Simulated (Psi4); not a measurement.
**UBP86/cc-pV5Z (density fitting, sweep point 4) run of BF2 (SMILES F[B]F)**

Aim: the vertical ionisation energy of BF2 at UBP86/cc-pV5Z (density fitting, sweep point 4), from 2 runs. 

The results are computed with Psi4 1.11.

### Step 1. The structure to begin with

BF2 has 3 atoms, charge 0, and is taken as a doublet. SMILES: `F[B]F`. Geometry: relaxed at PBE0-D4/def2-TZVP.

Bond lengths: F1–B2 1.306 Å, B2–F3 1.306 Å. Angles: F1–B2–F3 121.1°.

### Step 2. The energy at UBP86/cc-pV5Z (density fitting, sweep point 4)

File input.in:

```
memory 1.6 GB

molecule m {
  0 2
  F      0.513100    -1.044300     0.160000
  B      0.279000     0.240500     0.181300
  F     -0.802900     0.738900    -0.354600
  units angstrom
  symmetry c1
}

set reference uks
set puream true
set scf_type df
set dft_radial_points 99
set dft_spherical_points 590
set maxiter 150

E, wfn = energy("bp86/cc-pV5Z", return_wfn=True)
```

Launch:

```sh
psi4 -i input.in -o input.out -n 1
```

input.out:

```text
[...]
  Running in c1 symmetry.
[...]
  Nuclear repulsion =   55.302284297814481
[...]
  Multiplicity = 2
[...]
  Nalpha       = 12
  Nbeta        = 11
[...]
    Number of basis functions: 273
[...]
   @DF-UKS iter   1:  -224.59369148908542   -3.32343e-01   1.97072e-03 ADIIS/DIIS
[...]
   @DF-UKS iter   7:  -224.67661372473790   -2.70827e-08   4.61978e-07 DIIS
[...]
   @S^2 Observed:                7.519158379E-01
[...]
    Orbital Energies [Eh]
    ---------------------
    Alpha Occupied:
       1A    -24.324603     2A    -24.324523     3A     -6.654175
       4A     -1.170777     5A     -1.146184     6A     -0.546611
       7A     -0.508642     8A     -0.465009     9A     -0.460266
      10A     -0.413016    11A     -0.397310    12A     -0.216269
    Alpha Virtual:
      13A     -0.070071    14A      0.042539    15A      0.044094
      16A      0.069711    17A      0.072374    18A      0.192202
      19A      0.211028    20A      0.232737    21A      0.240330
      22A      0.245057    23A      0.276316    24A      0.297431
      25A      0.386374    26A      0.400890    27A      0.402267
[...]
  @DF-UKS Final Energy:  -224.67661372473790
   => Energetics <=
    Nuclear Repulsion Energy =             55.3022842978144809
    One-Electron Energy =                -421.0924852720461899
    Two-Electron Energy =                 166.1046762765954554
    DFT Exchange-Correlation Energy =     -24.9910890271016584
    Empirical Dispersion Energy =           0.0000000000000000
    VV10 Nonlocal Energy =                  0.0000000000000000
    Total Energy =                       -224.6766137247379049
[...]
 Multipole Moments:
 ------------------------------------------------------------------------------------
     Multipole            Electronic (a.u.)      Nuclear  (a.u.)        Total (a.u.)
 ------------------------------------------------------------------------------------
 L = 1.  Multiply by 2.5417464519 to convert [e a0] to [Debye]
 Dipole X            :          0.2074900           -0.1595680            0.0479220
 Dipole Y            :          0.1622279           -0.1247259            0.0375019
 Dipole Z            :          0.0000000            0.0000000            0.0000000
 Magnitude           :                                                    0.0608516
[...]
```

Run time: 21 s. Hardware: 1 thread of INTEL XEON PLATINUM 8581C at 2.30GHz (Emerald Rapids), shared host; peak memory 1.1 GiB.

### Step 3. The singlet cation, same level

File calc.dat:

```
memory 1600 mb

molecule mol {
  1 1
  F      0.513100    -1.044300     0.160000
  B      0.279000     0.240500     0.181300
  F     -0.802900     0.738900    -0.354600
  units angstrom
  symmetry c1
}

set {
  reference            rks
  puream               true
  scf_type             df
  dft_radial_points    99
  dft_spherical_points 590
}

result, w = energy("bp86/cc-pV5Z", return_wfn=True)
```

Launch:

```sh
psi4 calc.dat calc.out -n 1
```

calc.out:

```text
[...]
  Running in c1 symmetry.
[...]
  Nuclear repulsion =   55.302284297814481
[...]
  Multiplicity = 1
[...]
  Nalpha       = 11
  Nbeta        = 11
[...]
    Number of basis functions: 273
[...]
   @DF-RKS iter   1:  -224.22630377906097    3.50444e-02   1.78287e-03 ADIIS/DIIS
[...]
   @DF-RKS iter   8:  -224.29952636616375   -2.93753e-07   1.86491e-07 DIIS
[...]
    Orbital Energies [Eh]
    ---------------------
    Doubly Occupied:
       1A    -24.663528     2A    -24.663515     3A     -7.077052
       4A     -1.493368     5A     -1.469285     6A     -0.859895
       7A     -0.827168     8A     -0.777738     9A     -0.775402
      10A     -0.723257    11A     -0.708479
[...]
  @DF-RKS Final Energy:  -224.29952636616375
   => Energetics <=
    Nuclear Repulsion Energy =             55.3022842978144809
    One-Electron Energy =                -413.5018496922987197
    Two-Electron Energy =                 158.5129492404195730
    DFT Exchange-Correlation Energy =     -24.6129102120990808
    Empirical Dispersion Energy =           0.0000000000000000
    VV10 Nonlocal Energy =                  0.0000000000000000
    Total Energy =                       -224.2995263661637466
[...]
 Multipole Moments:
 ------------------------------------------------------------------------------------
     Multipole            Electronic (a.u.)      Nuclear  (a.u.)        Total (a.u.)
 ------------------------------------------------------------------------------------
 L = 1.  Multiply by 2.5417464519 to convert [e a0] to [Debye]
 Dipole X            :          1.1461590           -0.1595680            0.9865910
 Dipole Y            :          0.8958455           -0.1247259            0.7711195
 Dipole Z            :          0.0000000            0.0000000            0.0000000
 Magnitude           :                                                    1.2521930
[...]
```

Wall time 15 s (1 thread of INTEL XEON PLATINUM 8581C at 2.30GHz (Emerald Rapids), shared host); peak memory 1.1 GiB.

### Step 4. Results

Level: UBP86/cc-pV5Z (density fitting, sweep point 4).

| quantity | value |
| --- | --- |
| doublet BF2: total energy | -224.67661 Eh |
| doublet BF2: dipole moment | 0.15 D |
| doublet BF2: HOMO energy (highest over α and β) | -5.88 eV |
| doublet BF2: LUMO energy (lowest over α and β) | -3.33 eV |
| doublet BF2: ⟨S²⟩ | 0.752 |
| singlet cation: total energy | -224.29953 Eh |
| singlet cation: HOMO energy | -19.28 eV |
| singlet cation: LUMO energy | -14.31 eV |
| singlet cation: HOMO–LUMO gap | 4.97 eV |
| vertical ionisation energy (to the singlet cation) | 10.261 eV |

What this shows: The vertical ionisation energy comes to 10.26 eV (237 kcal/mol). 
